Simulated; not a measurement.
The input, for the program:

```yaml
crystal:
  periodic: [false, false, false]
  atoms:
    - {symbol: Ge, position_ang: [0.064541, -0.328585, 1.812270]}
    - {symbol: N, position_ang: [-0.099579, -0.140104, 0.002458]}
    - {symbol: Ge, position_ang: [-0.023713, -0.352636, -1.827136]}
    - {symbol: H, position_ang: [0.058751, 0.821325, 0.012409]}
basis:
  gaussian: {orbitals: cc-pVDZ}
magnetization: {spin_polarized: false}
correlation: {method: mp2, electrons: outside_noble_gas}
output: {forces: true}
```

```sh
$ dft run in.yaml --threads 1 --pin off --events-out ev --progress --plain --max-ram 2393MiB
```

Log:

```
838 factors; integrals over basis functions are off by at most 1.1e-3 eV
mean field evaluation 1: about -114437.5194 eV, gradient 3.0e1 eV
mean field evaluation 2: about -114437.5249 eV, gradient 3.0e1 eV
mean field evaluation 4: about -114439.5810 eV, gradient 2.4e0 eV
mean field evaluation 8: about -114439.6080 eV, gradient 1.3e-1 eV
mean field evaluation 16: about -114439.6589 eV, gradient 9.8e-2 eV
mean field evaluation 32: about -114439.5615 eV, gradient 2.7e0 eV
mean field evaluation 64: about -114439.6529 eV, gradient 1.1e0 eV
mean field -114439.66360674 eV, -4205.5800675577 hartree, gradient 2.6e-6 eV, S^2 0.000000; 7 other end points of the search recorded, 0 dependent functions left out; unrestricted orbitals would lower it
unrestricted determinant -114441.78428904 eV, -4205.6580011947 hartree, S^2 1.0145
29 core orbitals not correlated: weight in the atoms' cores, before any rotation towards them, 0.998 or more for the frozen orbitals, at most 0.005 for the correlated occupied ones
reference -114439.66360674 eV, -4205.5800675577 hartree; 7, 7 occupied and 37, 37 virtual orbitals, 838 factors
second order -9.17969646 eV of doubles, -0.00000000 eV of singles
the calculation of the forces begins
Total energy: -114448.84330321 eV, -4205.9174151806 hartree
Atom 0 at     0.064541    -0.328585     1.812270 Å, force     0.423365    -0.042508     0.409758 eV/Å
Atom 1 at    -0.099579    -0.140104     0.002458 Å, force    -1.751255    -4.698354    -0.394816 eV/Å
Atom 2 at    -0.023713    -0.352636    -1.827136 Å, force     0.386727     0.009331    -0.038057 eV/Å
Atom 3 at     0.058751     0.821325     0.012409 Å, force     0.941164     4.731532     0.023115 eV/Å
Dipole moment:    -0.121725     0.073770     0.014891 e Å
```

Forces (eV/Å):
```
Ge   0.423 -0.043  0.410
N   -1.751 -4.698 -0.395
Ge   0.387  0.009 -0.038
H    0.941  4.732  0.023
```

Ran on 1 thread of Arm Neoverse V1, shared host: 13 s wall, 0.2 GiB peak host memory.
